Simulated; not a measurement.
Species: C₅H₁₁O (charge 0, doublet). It need not be the lowest isomer of its formula. SMILES: [CH2]C(C)CCO
Geometry from a B3LYP-D3(BJ)/def2-TZVP optimisation:
```
C
H 1 1.0932
H 1 1.0936 2 106.79
C 1 1.5165 2 107.75 3 117.10
H 4 1.0956 1 110.71 2 -173.16
H 4 1.0986 5 107.76 1 119.97
O 4 1.4266 5 110.32 6 120.84
H 7 0.9623 4 108.82 5 -55.65
C 1 1.5370 2 109.16 3 -118.36
H 9 1.1052 1 106.80 2 -66.14
C 9 1.4877 10 107.89 1 -119.24
H 11 1.0818 9 120.82 10 86.30
H 11 1.0819 12 118.03 9 172.44
C 9 1.5346 10 106.93 11 -119.74
H 14 1.0905 9 111.81 10 -54.68
H 14 1.0915 15 107.63 9 -121.76
H 14 1.0925 15 108.17 16 -116.35
```
Charge 0, spin multiplicity 2.


Wanted: enthalpy of formation at 298 K (from the atomisation energy, B3LYP-D3(BJ)/def2-TZVP harmonic zero-point and thermal terms from the program, and the atoms' enthalpies of formation in the G2/97 table; no spin-orbit terms, and no core term in the frozen-core levels), in kcal/mol. Cores are frozen in the correlated levels unless marked. Open shells are spin-unrestricted. No spin-orbit coupling. Non-relativistic unless marked X2C. The coupled-cluster limit lacks core correlation, which all-electron functionals hold. CBS marks a two-point X^-3 extrapolation of the correlation energy; Hartree-Fock from the larger set. [CCSD(T)-MP2]/basis is that difference in the basis named.

| level | program | enthalpy of formation at 298 K (kcal/mol) | minus last row |
|---|---|---|---|
| PBE/def2-TZVPD | unnamed code | -45.0 | -23.7 |
| revPBE-D4/def2-TZVPD | unnamed code + dftd4 | -16.9 | 4.4 |
| PBE0/STO-3G | unnamed code | -300.4 | -279.1 |
| PBE0-D3(BJ)/def2-TZVP | unnamed code + dftd3 | -30.7 | -9.4 |
| PBE0-D3(BJ)/def2-TZVPD | unnamed code + dftd3 | -31.5 | -10.2 |
| PBE0/def2-TZVPD | unnamed code | -24.6 | -3.3 |
| r2SCAN0/def2-TZVPD | unnamed code | -6.7 | 14.6 |
| HSE06-D4/def2-TZVPD | unnamed code + dftd4 | -31.9 | -10.6 |
| CAM-B3LYP-D3(BJ)/def2-TZVPD | unnamed code + dftd3 | -27.7 | -6.4 |
| LC-wPBE-D3(BJ)/def2-TZVPD | unnamed code + dftd3 | -28.0 | -6.7 |
| LC-wPBE-D4/def2-TZVPD | unnamed code + dftd4 | -28.8 | -7.5 |
| B2GP-PLYP-D3(BJ)/def2-TZVPD | unnamed code + dftd3 | -0.9 | 20.4 |
| B2PLYP-D3(BJ)/def2-TZVPD | unnamed code + dftd3 | -5.4 | 15.9 |
| B2PLYP-D4/def2-TZVPD | unnamed code + dftd4 | -4.6 | 16.7 |
| MP2/STO-3G | unnamed code | -16.6 | 4.7 |
| MP2/6-31G* | unnamed code | 102.3 | 123.6 |
| RI-MP2/cc-pVQZ | unnamed code | -23.4 | -2.1 |
| SCS-MP2/cc-pVDZ | unnamed code | 84.9 | 106.2 |
| CCSD/cc-pVDZ | unnamed code | 103.9 | 125.2 |
| X2C-CCSD(T)/cc-pVTZ-DK | unnamed code | 16.6 | 37.9 |
| RI-MP2/CBS(cc-pVTZ,cc-pVQZ)+[CCSD(T)-MP2]/cc-pVTZ | unnamed code | -21.3 | 0.0 |
